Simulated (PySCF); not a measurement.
**The electron affinity along group 16**

Calculated with PySCF 2.14 from differences of total energies of unrestricted determinants, without spin-orbit coupling. Values in eV. The last column holds reference values (measured affinities from photodetachment; the arrow runs from anion to atom). Unmarked ones compare directly (S terms, centres of terms, or small fine structure); those marked * lie between the lowest fine-structure levels and include a spin-orbit shift.

| element | configurations | UHF | r2SCAN | MP2 (valence) | SCS-MP2 (valence) | CCSD (valence) | CCSD(T) (valence) | reference |
| --- | --- | --- | --- | --- | --- | --- | --- | --- |
| O (aug-cc-pVTZ-DK, spin-free X2C) | [He] 2s2 2p5 → [He] 2s2 2p4 | -0.573 | 1.505 | 1.410 | 1.375 | 1.178 | 1.325 | 1.461 |
| S (aug-cc-pVTZ-DK, spin-free X2C) | [Ne] 3s2 3p5 → [Ne] 3s2 3p4 | 0.876 | 2.112 | 1.923 | 1.919 | n/a | n/a | 2.077 * |
| Se (aug-cc-pVTZ-DK, spin-free X2C) | [Ar] 3d10 4s2 4p5 → [Ar] 3d10 4s2 4p4 | 0.929 | 2.065 | 1.851 | 1.848 | 1.828 | 1.901 | 2.021 * |
| Po (aug-cc-pVTZ-DK3, spin-free X2C) | [Xe] 4f14 5d10 6s2 6p5 → [Xe] 4f14 5d10 6s2 6p4 | 0.921 | 1.881 | 1.697 | 1.699 | 1.714 | 1.777 | n/a |

Fill in the row of Te (aug-cc-pVTZ-DK3, spin-free X2C) ([Kr] 4d10 5s2 5p5 → [Kr] 4d10 5s2 5p4).

UHF 1.059; r2SCAN 2.042; MP2 (valence) 1.851; SCS-MP2 (valence) 1.851; CCSD (valence) 1.852; CCSD(T) (valence) 1.916; reference 1.971 * (eV).

The highest occupied level of the anion is positive for O⁻ at r2SCAN; S⁻ at r2SCAN; Se⁻ at r2SCAN; Te⁻ at r2SCAN; Po⁻ at r2SCAN, so there the basis helps to hold the electron.

For Po a determinant mixes LS terms or the coupling is close to jj, so these rows are model values.

"Valence" correlates the outer s and p shells and, in groups 3 to 12 and the f block, the outer d or f shell, open or full, or the next shell where the ion has no valence electron left; the wider scheme adds the next inner shell.
